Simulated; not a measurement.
This script makes vertical energies of changing the electron count of C2F2S, SMILES FC1=C(F)S1 with the program's Python interface.

The script, `c2f2s_ip.py`:
```python
'''Vertical ionisation energy of C2F2S.'''

import dft as az
from rdkit import Chem
from rdkit.Chem import AllChem

BASIS = 'def2-SVP'
FUNCTIONAL = 'pbe0'
DISPERSION = 'd3bj'


def total_energy(molecule, charge=0, unpaired=0):
    calc = molecule.calculation().basis(gaussian=BASIS).functional(FUNCTIONAL, dispersion=DISPERSION)
    if charge:
        calc = calc.charge(charge)
    if unpaired:
        calc = calc.spin('collinear', total=unpaired)
    report = calc.run().report
    if report['published_state_doubts']:
        print('  doubts:', report['published_state_doubts'])
    return report['free_energy_ev']

# a force-field geometry from the SMILES
rd = Chem.AddHs(Chem.MolFromSmiles('FC1=C(F)S1'))
AllChem.EmbedMolecule(rd, randomSeed=314)
AllChem.UFFOptimizeMolecule(rd)
c2f2s = az.Crystal.molecule()
for atom, xyz in zip(rd.GetAtoms(), rd.GetConformer().GetPositions()):
    c2f2s = c2f2s.atom(atom.GetSymbol(), xyz.round(5).tolist())

# delta-SCF style differences, no relaxation
parent = total_energy(c2f2s, 0, 0)
cation = total_energy(c2f2s, 1, 1)
print(f'E(N)   = {parent:.5f} eV')
print(f'E(N-1) = {cation:.5f} eV  (1 unpaired)')
print(f'vertical ionisation energy {cation - parent:.3f} eV')
```

What does it cost to change the electron count at this fixed geometry?

At this unrelaxed geometry removing an electron costs 7.65 eV.

The run itself:

Running `python c2f2s_ip.py` prints:
```text
E(N)   = -18316.62159 eV
E(N-1) = -18308.96912 eV  (1 unpaired)
vertical ionisation energy 7.652 eV
```

Reading the output:
- The settings weren't tested for convergence.
- The geometry is a force-field or estimated start, not a minimum of this method, and the basis set is short of its limit. All parts are taken at fixed geometry, without zero-point energy. At an unrelaxed start these energies can be a whole eV from those at the minimum, and a small affinity can change sign.
- Hardware and time: 4.4 s on 1 thread of AMD EPYC 7B13 (Zen 3) (shared host), peak memory 0.31 GiB.
